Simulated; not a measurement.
Spin states of [phosphine]+, started from a rough parent molecule geometry. Each multiplicity (2, 4) was relaxed separately from this start (or a copy with other small noise):

```xyz
4

P      0.0543    -0.0228     0.5344
H     -0.4712     1.0760    -0.1196
H      1.1271    -0.1215    -0.2700
H     -0.7103    -0.9317    -0.1448
```

Charge 1. Energies are electronic, without zero-point terms. Only these multiplicities were tried. The multiplicity alone is fixed; the spatial state is the one that the search reached.

Results with PBE0/def2-TZVP (unrestricted):

```csv
state,ΔE (kcal/mol),<S²>,point group,bonding,Hessian
doublet,0.0,0.75,C3v,same bonds,minimum
quartet,100.3,3.76,Cs,"complex of H2P + H (closest contact H···H 1.7 Å, total charge +1)",minimum
```

- doublet: Bond lengths (Å): P1–H2 1.405, P1–H3 1.405, P1–H4 1.405; angles (°): H2–P1–H3 113.3, H2–P1–H4 113.3, H3–P1–H4 113.3.
- quartet: Distances (Å): P1–H3 1.416, P1–H4 1.445; angles (°): H3–P1–H4 126.0; closest contact between the pieces: H2···H4 1.67.

quartet: Which piece holds the charge and spin is not read from the run.
